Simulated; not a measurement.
Input:

Input:
```yaml
crystal:
  periodic: [false, false, false]
  atoms:
    - {symbol: Al, position_ang: [-0.00000000, -0.00000000, -0.11472573]}
    - {symbol: H, position_ang: [0.00000000, 0.00000000, 1.49143454]}
basis:
  gaussian:
    orbitals: def2-TZVP
hamiltonian:
  xc: b3lyp
  dispersion: d3bj
magnetization: {spin_polarized: true, initial_magnetization: 2}
phonons: {temperatures: {t_min: 298.15, t_max: 298.15, t_step: 100}}
```

### Question
What final total energy does it print?

### Answer
-242.93709 Eh (B3LYP-D3(BJ)/def2-TZVP). The basis has 43 functions.

This is an excited triplet: at this geometry the singlet lies 1.87 eV lower at CCSD(T)/CBS(aug-cc-pV(T+d)Z,aug-cc-pV(Q+d)Z).
